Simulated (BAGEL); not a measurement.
**LiH (SMILES [LiH]) at HF/cc-pVTZ (density fitting with qzvpp-jkfit)**

Aim: the vertical singlet–triplet gap of LiH at HF/cc-pVTZ (density fitting with qzvpp-jkfit), from 2 runs. 

The calculation is run with BAGEL 1.2.2.

**1. The system as given**

LiH: 2 atoms, total charge 0, spin state singlet. SMILES: `[LiH]`. Geometry: the measured bond length.

Bond lengths: Li1–H2 1.596 Å.

**2. A single-point energy at HF/cc-pVTZ (density fitting with qzvpp-jkfit)**

The input, input.json:

```json
{ "bagel": [

{
  "title": "molecule",
  "basis": "cc-pvtz.json",
  "df_basis": "qzvpp-jkfit",
  "angstrom": true,
  "geometry": [
    { "atom": "Li", "xyz": [       0.000000,       0.000000,       0.000000 ] },
    { "atom": "H", "xyz": [       0.000000,       0.000000,       1.595700 ] }
  ]
},

{
  "title": "hf",
  "charge": 0
},

{
  "title": "print",
  "file": "orbitals.molden",
  "orbitals": true
}

]}
```

The basis set cc-pVTZ is read from a file made from the Basis Set Exchange's data (not shown).

On the command line:

```sh
$ BAGEL_NUM_THREADS=1 BAGEL input.json > input.out
```

The program printed:

```text
* using 1 threads per process

  ===============================================================
  ===============================================================

  *** Geometry ***

  { "atom" : "Li", "xyz" : [      0.000000,      0.000000,      0.000000 ] },
  { "atom" : "H", "xyz" : [      0.000000,      0.000000,      3.015436 ] },

  Number of auxiliary basis functions:       69

  Since a DF basis is specified, we compute 2- and 3-index integrals:
    o Being stored without compression. Storage requirement is 0.001 GB

  Number of basis functions:       44
  Number of electrons      :        4

    * METHOD: MOLECULE                             0.01

  *** RHF ***

  === Nuclear Repulsion ===
     0.9948810127

      * DIIS with orbital gradients will be used.

  === RHF iteration (cc-pvtz.json) ===
      0         -7.97928447          0.00504530           0.00
      1         -7.98598615          0.00132543           0.00
      2         -7.98660456          0.00037665           0.00
      3         -7.98665660          0.00009215           0.00
      4         -7.98665869          0.00000870           0.00
      5         -7.98665873          0.00000080           0.00
      6         -7.98665873          0.00000009           0.00
      7         -7.98665873          0.00000001           0.00
      8         -7.98665873          0.00000000           0.00
    * SCF iteration converged.

    * Permanent dipole moment:
           (    0.000000,    -0.000000,     2.355470) a.u.

    * METHOD: HF                                   0.03

    * METHOD: PRINT                                0.01

  ===============================================================
```

Run time: 0.28 s. Hardware: 1 thread of Intel Xeon Platinum 8488C (Sapphire Rapids), shared host.

**3. The triplet, same level**

The input, job.json:

```json
{ "bagel": [

{
  "title": "molecule",
  "basis": "cc-pvtz.json",
  "df_basis": "qzvpp-jkfit",
  "angstrom": true,
  "geometry": [
    { "atom": "Li", "xyz": [       0.000000,       0.000000,       0.000000 ] },
    { "atom": "H", "xyz": [       0.000000,       0.000000,       1.595700 ] }
  ]
},

{ "title": "uhf", "nopen": 2 },

{ "title": "print", "file": "orbitals.molden", "orbitals": true }

]}
```

The basis set cc-pVTZ is read from a file made from the Basis Set Exchange's data (not shown).

On the command line:

```sh
$ BAGEL_NUM_THREADS=1 BAGEL job.json > job.out
```

The program printed:

```text
* using 1 threads per process

  ===============================================================
  ===============================================================

  *** Geometry ***

  { "atom" : "Li", "xyz" : [      0.000000,      0.000000,      0.000000 ] },
  { "atom" : "H", "xyz" : [      0.000000,      0.000000,      3.015436 ] },

  Number of auxiliary basis functions:       69

  Since a DF basis is specified, we compute 2- and 3-index integrals:
    o Being stored without compression. Storage requirement is 0.001 GB

  Number of basis functions:       44
  Number of electrons      :        4

    * METHOD: MOLECULE                             0.01

  *** Open-shell HF ***

  === Nuclear Repulsion ===
     0.9948810127

      * DIIS with orbital gradients will be used.

  === UHF iteration (cc-pvtz.json) ===
      0         -7.85901208          0.01818865           0.00
      1         -7.89565747          0.00617950           0.00
      2         -7.90118876          0.00222808           0.00
      3         -7.90249288          0.00034583           0.00
      4         -7.90256956          0.00007226           0.00
      5         -7.90257230          0.00002082           0.00
      6         -7.90257243          0.00000625           0.00
      7         -7.90257244          0.00000057           0.00
      8         -7.90257244          0.00000016           0.00
      9         -7.90257244          0.00000004           0.00
     10         -7.90257244          0.00000001           0.00
     11         -7.90257244          0.00000000           0.00
    * SCF iteration converged.

    * S^2 (UHF) is 2.0000

    * Permanent dipole moment:
           (    0.000000,     0.000000,    -1.777915) a.u.

    * METHOD: UHF                                  0.05

    * METHOD: PRINT                                0.01

  ===============================================================
```

Wall time 0.36 s (1 thread of Intel Xeon Platinum 8488C (Sapphire Rapids), shared host).

**4. Summary of results**

At HF/cc-pVTZ (density fitting with qzvpp-jkfit):

| quantity | value |
| --- | --- |
| singlet: total energy | -7.98666 Eh |
| singlet: dipole moment | 5.99 D |
| singlet: HOMO energy | -8.20 eV |
| singlet: LUMO energy | -0.01 eV |
| singlet: HOMO–LUMO gap | 8.19 eV |
| triplet: total energy | -7.90257 Eh |
| triplet: dipole moment | 4.52 D |
| triplet: ⟨S²⟩ | 2.000 |
| vertical energy of the triplet above the singlet | 2.288 eV |

**Reading.** At this shape the triplet lies 2.29 eV (53 kcal/mol) above the singlet.
